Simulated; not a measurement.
## Volume per atom of GeSe (Pnma, No. 62) at several levels of theory

### Question
Put these levels in order of the volume per atom that they give for GeSe (Pnma, No. 62), smallest first: PBE, PBE-D3(BJ), PBE-D4, PBEsol.

### Answer
PBEsol (22.03 Å³/atom), PBE-D4 (22.34 Å³/atom), PBE-D3(BJ) (23.53 Å³/atom), PBE (24.62 Å³/atom)

In the relaxed PBE-D3(BJ) cell an interatomic distance lies near a switch of the dispersion term, and the PBE-D4 run also warned of such a switch within reach; this can move the cell, and so these two volumes.

The program's density-functional and Hartree–Fock values are scalar-relativistic unless marked +SOC, with PAW data made under PBE.
